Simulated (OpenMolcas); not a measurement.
**A workflow on doublet SiH2S+**

Aim: the energy (ROHF/STO-3G), then a single-point energy (CASSCF(3,3)/STO-3G), then the energy (CASPT2(3,3)/STO-3G), then the energy (SC-NEVPT2(3,3)/STO-3G), then a single-point energy (MRCI(3,3)/STO-3G) of doublet SiH2S+. 

Program for the calculation: OpenMolcas 26.06.

1 further run of the same task is left out (set aside as unsound or not needed).

### 1 The system as given

The species is SiH2S+ (4 atoms), meant as a doublet with charge +1. As SMILES of the parent species, `[SiH]S`. The shape is that of a PBE0-D4/def2-TZVP optimisation. That shape belongs to the parent species and isn't relaxed for this state.

Bond lengths: Si1–S2 2.115 Å, Si1–H3 1.525 Å, S2–H4 1.346 Å. Angles: Si1–S2–H4 97.5°, S2–Si1–H3 89.3°.

### 2 A single-point energy at ROHF/STO-3G (run 1)

The input, step1.input:

```
&GATEWAY
 BasLib = $CurrDir
 Coord
 4
 bohr
 Si    -0.49662003    -2.03032175     0.30443488
 S      0.35999283     1.81186941    -0.39041742
 H      1.92279633    -2.25028587     1.85457722
 H     -1.68128933     2.35459875    -1.80695612
 Basis = STO-3G
 Group = NoSym

&SEWARD

&SCF
 UHF
 Charge = 1
 Spin = 2
 Scramble = 0.25
 PrOrbitals = 1 1

&RASSCF
 FileOrb = $Project.UnaOrb
 Spin = 2
 Nactel = 1 0 0
 Inactive = 15
 Ras2 = 1
 OutOrbitals = Canonical
 OrbListing = Nothing
```

The basis set STO-3G is read from a file made from the Basis Set Exchange's data (not shown).

The run is started by

```
export MOLCAS_MEM=1860
pymolcas step1.input > step1.log
```

The program printed:

```text
--- Start Module: gateway ---
[...]
--- Stop Module: gateway /rc=_RC_ALL_IS_WELL_ ---
[...]
      Basis functions           20
[...]
--- Start Module: scf ---
[...]
       Convergence after  25 Iterations
[...]
::    Total SCF energy                               -679.6880923787
[...]
      Total spin, S                                     0.5102019853
[...]
--- Stop Module: scf /rc=_RC_ALL_IS_WELL_ ---
--- Start Module: rasscf ---
[...]
      Number of active orbitals                  1
[...]
      Spin quantum number                      0.5
[...]
      Active orbitals                            1
[...]
      Number of CSFs                             1
[...]
      Number of root(s) required                 1
[...]
      Convergence after 15 iterations
[...]
      printout of CI-coefficients larger than  0.05 for root  1
      energy=    -679.684964
      conf/sym  1     Coeff  Weight
             1  u   1.00000 1.00000
      Natural orbitals and occupation numbers for root  1
      sym 1:   1.000000
      ************************************************************************************************************************
      *                                                    Final results                                                     *
[...]
::    RASSCF root number  1 Total energy:   -679.68496446
[...]
      Total electronic charge=   31.000000
      Total            charge=    1.000000
[...]
      Dipole Moment (debye):
      Origin of the operator (angstrom)=   -0.0183    0.0105   -0.0335
                   X= -1.9320E+00               Y= -3.5281E+00               Z= -6.0847E-02           Total=  4.0229E+00
      Center of Charge (angstrom)
[...]
--- Stop Module: rasscf /rc=_RC_ALL_IS_WELL_ ---
[...]
```

Run time: 2.8 s. Hardware: 1 thread of Arm Neoverse V1, shared host; peak memory 0.37 GiB.

### 3 A single-point energy at CASSCF(3,3)/STO-3G (run 2)

The input, step2.input:

```
&gateway
  baslib
  $CurrDir
  coord
  4
  bohr
  Si    -0.49662003    -2.03032175     0.30443488
  S      0.35999283     1.81186941    -0.39041742
  H      1.92279633    -2.25028587     1.85457722
  H     -1.68128933     2.35459875    -1.80695612
  basis
  STO-3G
  group
  NoSym

&seward

&rasscf
  fileorb
  $CurrDir/step1.RasOrb
  spin
  2
  nactel
  3 0 0
  inactive
  14
  ras2
  3
  orblisting
  Nothing
```

The basis set STO-3G is read from a file made from the Basis Set Exchange's data (not shown).

The run is started by

```
export MOLCAS_MEM=1860
pymolcas step2.input > step2.log
```

The program printed:

```text
--- Start Module: gateway ---
[...]
--- Stop Module: gateway /rc=_RC_ALL_IS_WELL_ ---
--- Start Module: seward ---
[...]
      Basis functions           20
--- Stop Module: seward /rc=_RC_ALL_IS_WELL_ ---
--- Start Module: rasscf ---
[...]
      Number of active orbitals                  3
[...]
      Spin quantum number                      0.5
[...]
      Active orbitals                            3
[...]
      Number of CSFs                             8
[...]
      Number of root(s) required                 1
[...]
      Convergence after 45 iterations
[...]
      printout of CI-coefficients larger than  0.05 for root  1
      energy=    -679.701167
      conf/sym  111     Coeff  Weight
             1  2u0   0.98874 0.97761
             4  udu   0.07609 0.00579
             5  02u   0.07454 0.00556
             8  0u2   0.08604 0.00740
      Natural orbitals and occupation numbers for root  1
      sym 1:   1.964744   1.004033   0.031224
      ************************************************************************************************************************
      *                                                    Final results                                                     *
[...]
::    RASSCF root number  1 Total energy:   -679.70116743
[...]
      Total electronic charge=   31.000000
      Total            charge=    1.000000
[...]
      Dipole Moment (debye):
      Origin of the operator (angstrom)=   -0.0183    0.0105   -0.0335
                   X= -1.8231E+00               Y= -3.1889E+00               Z= -9.8978E-02           Total=  3.6746E+00
      Center of Charge (angstrom)
[...]
--- Stop Module: rasscf /rc=_RC_ALL_IS_WELL_ ---
[...]
```

It took 2.5 s on 1 thread of Arm Neoverse V1, shared host; peak memory 0.37 GiB.

### 4 A single-point energy at CASPT2(3,3)/STO-3G (run 3)

The input, step3.input:

```
>>> EXPORT MOLCAS_PRINT=2
&GATEWAY
BasLib = $CurrDir
Coord
4
bohr
Si    -0.49662003    -2.03032175     0.30443488
S      0.35999283     1.81186941    -0.39041742
H      1.92279633    -2.25028587     1.85457722
H     -1.68128933     2.35459875    -1.80695612
Basis = STO-3G
Group = NoSym
&SEWARD
&RASSCF
FileOrb = $CurrDir/step2.RasOrb
Spin = 2
Nactel = 3 0 0
Inactive = 14
Ras2 = 3
OrbListing = Nothing
&CASPT2
Imaginary = 0.1
Frozen = 10
```

The basis set STO-3G is read from a file made from the Basis Set Exchange's data (not shown).

The run is started by

```
export MOLCAS_MEM=1860
pymolcas step3.input > step3.log
```

The program printed:

```text
--- Start Module: gateway ---
[...]
--- Stop Module: gateway /rc=_RC_ALL_IS_WELL_ ---
[...]
      Basis functions           20
[...]
--- Start Module: rasscf ---
[...]
      Number of active orbitals                  3
[...]
      Spin quantum number                      0.5
[...]
      Active orbitals                            3
[...]
      Number of CSFs                             8
[...]
      Number of root(s) required                 1
[...]
      Convergence after  4 iterations
[...]
      printout of CI-coefficients larger than  0.05 for root  1
      energy=    -679.701167
      conf/sym  111     Coeff  Weight
             1  2u0   0.98874 0.97761
             4  udu   0.07610 0.00579
             5  02u   0.07454 0.00556
             8  0u2   0.08604 0.00740
      Natural orbitals and occupation numbers for root  1
      sym 1:   1.964744   1.004032   0.031224
      ************************************************************************************************************************
      *                                                    Final results                                                     *
[...]
::    RASSCF root number  1 Total energy:   -679.70116744
[...]
      Total electronic charge=   31.000000
      Total            charge=    1.000000
[...]
      Dipole Moment (debye):
      Origin of the operator (angstrom)=   -0.0183    0.0105   -0.0335
                   X= -1.8231E+00               Y= -3.1889E+00               Z= -9.9045E-02           Total=  3.6746E+00
      Center of Charge (angstrom)
[...]
--- Stop Module: rasscf /rc=_RC_ALL_IS_WELL_ ---
--- Start Module: caspt2 ---
[...]
 ###    WARNING: User changed nr of frozen orbitals.                         ###
 ###############################################################################
[...]
      E2 (Variational):          -0.0525913152
      Total energy:            -679.7537587502
[...]
      Reference weight:           0.96630
[...]
::    CASPT2 Root  1     Total energy:   -679.75375875
[...]
--- Stop Module: caspt2 /rc=_RC_ALL_IS_WELL_ ---
[...]
```

Wall time 1.8 s (1 thread of Arm Neoverse V1, shared host); peak memory 0.37 GiB.

### 5 The energy at SC-NEVPT2(3,3)/STO-3G (run 4)

The input, step4.input:

```
* H2SSi NEVPT2

&GATEWAY
  BasLib
  $CurrDir
  Coord
  4
  bohr
  Si    -0.49662003    -2.03032175     0.30443488
  S      0.35999283     1.81186941    -0.39041742
  H      1.92279633    -2.25028587     1.85457722
  H     -1.68128933     2.35459875    -1.80695612
  Basis
  STO-3G
  Group
  NoSym

&SEWARD

&RASSCF
  FileOrb
  $CurrDir/step2.RasOrb
  Spin
  2
  Nactel
  3 0 0
  Inactive
  14
  Ras2
  3
  OrbListing
  Nothing

&CASPT2
  SC-NEVPT2
  Frozen
  10
```

The basis set STO-3G is read from a file made from the Basis Set Exchange's data (not shown).

The run is started by

```
export MOLCAS_MEM=1860
pymolcas step4.input > step4.log
```

The program printed:

```text
--- Start Module: gateway ---
[...]
--- Stop Module: gateway /rc=_RC_ALL_IS_WELL_ ---
[...]
      Basis functions           20
[...]
--- Start Module: rasscf ---
[...]
      Number of active orbitals                  3
[...]
      Spin quantum number                      0.5
[...]
      Active orbitals                            3
[...]
      Number of CSFs                             8
[...]
      Number of root(s) required                 1
[...]
      Convergence after  4 iterations
[...]
      printout of CI-coefficients larger than  0.05 for root  1
      energy=    -679.701167
      conf/sym  111     Coeff  Weight
             1  2u0   0.98874 0.97761
             4  udu   0.07610 0.00579
             5  02u   0.07454 0.00556
             8  0u2   0.08604 0.00740
      Natural orbitals and occupation numbers for root  1
      sym 1:   1.964744   1.004032   0.031224
      ************************************************************************************************************************
      *                                                    Final results                                                     *
[...]
::    RASSCF root number  1 Total energy:   -679.70116744
[...]
      Total electronic charge=   31.000000
      Total            charge=    1.000000
[...]
      Dipole Moment (debye):
      Origin of the operator (angstrom)=   -0.0183    0.0105   -0.0335
                   X= -1.8231E+00               Y= -3.1889E+00               Z= -9.9045E-02           Total=  3.6746E+00
      Center of Charge (angstrom)
[...]
--- Stop Module: rasscf /rc=_RC_ALL_IS_WELL_ ---
--- Start Module: caspt2 ---
[...]
 ###    WARNING: User changed nr of frozen orbitals.                         ###
 ###############################################################################
[...]
      E2 (Variational):          -0.0539368967
[...]
      E2 (Variational):          -0.0532950103
      Total energy:            -679.7544624453
[...]
      Reference weight:           0.96448
[...]
::    SC-NEVPT2 Root  1     Total energy:   -679.75446245
[...]
--- Stop Module: caspt2 /rc=_RC_ALL_IS_WELL_ ---
[...]
```

It took 1.7 s on 1 thread of Arm Neoverse V1, shared host; peak memory 0.37 GiB.

### 6 The energy at MRCI(3,3)/STO-3G (run 5)

The input, step5.input:

```
* H2SSi MRCI

&GATEWAY
 BasLib = $CurrDir
 Coord
 4
 bohr
 Si    -0.49662003    -2.03032175     0.30443488
 S      0.35999283     1.81186941    -0.39041742
 H      1.92279633    -2.25028587     1.85457722
 H     -1.68128933     2.35459875    -1.80695612
 Basis = STO-3G
 Group = NoSym

&SEWARD

&RASSCF
 FileOrb = $CurrDir/step2.RasOrb
 Spin = 2
 Nactel = 3 0 0
 Inactive = 14
 Ras2 = 3
 OrbListing = Nothing

&MOTRA
 LumOrb
 Frozen = 10

&GUGA
 Electrons = 11
 Spin = 2
 Inactive = 4
 Active = 3
 CIAll = 1

&MRCI
 SDCI
```

The basis set STO-3G is read from a file made from the Basis Set Exchange's data (not shown).

The run is started by

```
export MOLCAS_MEM=1860
pymolcas step5.input > step5.log
```

The program printed:

```text
--- Start Module: gateway ---
[...]
--- Stop Module: gateway /rc=_RC_ALL_IS_WELL_ ---
[...]
      Basis functions           20
[...]
      Number of active orbitals                  3
[...]
      Spin quantum number                      0.5
[...]
      Active orbitals                            3
[...]
      Number of CSFs                             8
[...]
      Number of root(s) required                 1
[...]
      Convergence after  4 iterations
[...]
      printout of CI-coefficients larger than  0.05 for root  1
      energy=    -679.701167
      conf/sym  111     Coeff  Weight
             1  2u0   0.98874 0.97761
             4  udu   0.07610 0.00579
             5  02u   0.07454 0.00556
             8  0u2   0.08604 0.00740
      Natural orbitals and occupation numbers for root  1
      sym 1:   1.964744   1.004032   0.031224
      ************************************************************************************************************************
      *                                                    Final results                                                     *
[...]
::    RASSCF root number  1 Total energy:   -679.70116744
[...]
      Dipole Moment (debye):
      Origin of the operator (angstrom)=   -0.0183    0.0105   -0.0335
                   X= -1.8231E+00               Y= -3.1889E+00               Z= -9.9045E-02           Total=  3.6746E+00
      Center of Charge (angstrom)
[...]
      *** WARNING: Default frozen orbitals is overwritten by user input.
      *** Default values:   7
[...]
--- Start Module: guga ---
[...]
--- Stop Module: guga /rc=_RC_ALL_IS_WELL_ ---
--- Start Module: mrci ---
[...]
       (But an ACPF correction will be computed)
       USE THE DEFAULT ACPF G-VALUE GFAC=  0.18181818181818182
[...]
                      CI ENERGY:  -679.78126158
[...]
                ACPF CORRECTION:    -0.00820165
[...]
      Total electronic charge=   31.000000
      Total            charge=    1.000000
[...]
     ACPF CORRECTION:     -0.00820165
[...]
  CI State   1     Total energy:   -679.78126158     QDav:     -0.01025766     QACPF:     -0.00820165
[...]
--- Stop Module: mrci /rc=_RC_ALL_IS_WELL_ ---
[...]
```

Wall time 2 s (1 thread of Arm Neoverse V1, shared host); peak memory 0.37 GiB.

### 7 Outcome

```
                        quantity                                                                value
run 1, ROHF/STO-3G: total energy                                                        -679.68496 Eh
       run 2, CASSCF(3,3)/STO-3G  no result (a known fault or a wrong state: its values are left out)
       run 3, CASPT2(3,3)/STO-3G  no result (a known fault or a wrong state: its values are left out)
    run 4, SC-NEVPT2(3,3)/STO-3G  no result (a known fault or a wrong state: its values are left out)
         run 5, MRCI(3,3)/STO-3G  no result (a known fault or a wrong state: its values are left out)
```

In words: Mulliken charges (run 1, ROHF/STO-3G) run from -0.03 on H3 to +0.82 on Si1; they depend strongly on the basis. 4 of the 5 runs ended normally but are set aside, since settings or state are in doubt.
